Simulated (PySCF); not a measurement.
Species: 1-chlorocyclopentene, C5H7Cl.
SMILES with atom numbers: `[Cl:1][C:2]1=[CH:3][CH2:4][CH2:5][CH2:6]1` (hydrogens: H7 on C3; H8, H9 on C4; H10, H11 on C5; H12, H13 on C6)

The closed-shell ground state was solved at several levels (PySCF, density fitting, gas phase, non-relativistic). The structure is a single PBE0-D3(BJ)/def2-SVP conformer in the gas phase; no vibrational or solvent corrections.

| level | basis functions | HOMO (eV) | LUMO (eV) | gap (eV) | dipole (D) |
| --- | --- | --- | --- | --- | --- |
| B3LYP/def2-SVPD | 183 | -6.66 | -0.12 | 6.54 | 1.90 |
| B3LYP/def2-TZVP | 234 | -6.58 | -0.02 | 6.56 | 1.78 |
| B3LYP/6-31G* | 102 | -6.38 | 0.42 | 6.80 | 1.85 |
| B3LYP/pcSseg-2 | 321 | -6.61 | -0.09 | 6.52 | 1.87 |
| PBE0/pcSseg-1 | 144 | -6.86 | 0.23 | 7.09 | 1.89 |

(1) What might B3LYP/cc-pVTZ (282 basis functions) give for the same quantities?

(2) Over all these levels, which gives the widest orbital gap and which the narrowest?

(3) How much does the basis alone move the frontier levels among the 5 B3LYP rows (the withheld one included)?

(4) How far do the dipole and the HOMO energy spread over the levels?

## Answers

(1) HOMO -6.58 eV, LUMO 0.02 eV, gap 6.60 eV, dipole 1.81 D.

(2) PBE0/pcSseg-1 (global hybrid, 25 % exact exchange) has the widest, 7.09 eV, and B3LYP/pcSseg-2 (global hybrid, 20 % exact exchange) the narrowest, 6.52 eV. Functional and basis both differ between the two, so the spread mixes both effects.

(3) The HOMO by 0.28 eV and the LUMO by 0.54 eV. By rising basis size (HOMO, LUMO in eV): 6-31G* -6.38, 0.42; def2-SVPD -6.66, -0.12; def2-TZVP -6.58, -0.02; cc-pVTZ -6.58, 0.02; pcSseg-2 -6.61, -0.09.

(4) The dipole runs from 1.78 to 1.90 D (mean 1.85 D) and the HOMO from -6.86 to -6.38 eV.

Wall time of the runs with 13 atoms in the input: B3LYP/6-31G* indirect spin-spin coupling, 9.4 s; PBE0/pcSseg-1 NMR shielding, 13 s; B3LYP/def2-TZVP indirect spin-spin coupling, 32 s; TDDFT B3LYP/def2-SVPD, 37 s; B3LYP/cc-pVTZ indirect spin-spin coupling, 44 s; B3LYP/pcSseg-2 NMR shielding, 46 s. They ran on one thread (processor not recorded). Each time covers all that its run computed.
